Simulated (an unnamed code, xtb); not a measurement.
AlBHSi+: which of two structures lies lower

We compare X, a singlet given by its coordinates, with Y, a triplet given by its coordinates. Both are isolated ions in the gas phase, relaxed with B3LYP-D3(BJ)/def2-SVP.

X (Å):

```
atom    x (Å)    y (Å)    z (Å)
  Al   0.5571  -0.0324   0.7568
   B  -0.2952   0.8596  -1.0472
  Si   1.2389  -0.2201  -1.4321
   H  -1.2408   1.5786  -1.1792
```

Close contacts (Å): Al1–B2 2.19, Al1–Si3 2.30, B2–Si3 1.91, B2–H4 1.20.

Y (Å):

```xyz
4

Al   -2.3338   -4.9602   -1.6283
B    -2.3006   -2.4141   -0.6849
Si   -3.3528   -2.6877   -2.2485
H    -1.6871   -2.0869    0.2858
```

Close contacts (Å): Al1–Si3 2.57, B2–Si3 1.90, B2–H4 1.19.

Question: Estimate E(Y) − E(X) at the level CCSD(T)/def2-TZVPP.

Answer: Calculated at CCSD(T)/def2-TZVPP: E(Y) − E(X) = +0.103 eV, so structure X lies lower.

Level by level:

```csv
level,geometry,E(Y) − E(X) (eV),departure from the last row (eV),"job, with rough time for the two"
B3LYP-D3(BJ)/def2-SVP,B3LYP-D3(BJ)/def2-SVP,−0.191,−0.294,"optimisation, 23 s"
HF/def2-TZVPP,B3LYP-D3(BJ)/def2-SVP,−1.175,−1.278,part of the CCSD(T) run
MP2/def2-TZVPP,B3LYP-D3(BJ)/def2-SVP,+0.271,+0.169,part of the CCSD(T) run
CCSD(T)/def2-TZVPP,B3LYP-D3(BJ)/def2-SVP,+0.103,,"single point, 34 s"
```

B3LYP-D3(BJ)/def2-SVP, HF/def2-TZVPP put the two in the other order. The largest departure from CCSD(T)/def2-TZVPP is that of HF/def2-TZVPP, 1.278 eV. Levels run at GFN2-xTB geometries aren't shown. The triplet state of Y needn't be its ground state.

With harmonic frequencies from B3LYP-D3(BJ)/def2-SVP (ideal gas, rigid rotor, one conformer each, 1000 K, 1 atm): on the last row, ΔE + ΔZPE = +0.083, ΔH = +0.100, ΔG = −0.122 eV. The free energy reverses the electronic order.

The T1 diagnostic of structure X is large, so the coupled-cluster value is less sure. Open shells are spin-unrestricted. The correlated steps freeze 11 core orbitals. ΔG holds the spin degeneracy. Run with the unnamed code; the last row on 1 thread of Intel(R) Xeon(R) 6975P-C (Granite Rapids) on a shared host.

Cost: 12 timed runs behind this (inputs of 4 atoms), on one thread of Intel Xeon 6975P-C (Granite Rapids). The machines were shared, so the times are rough. The unnamed code was a development build.
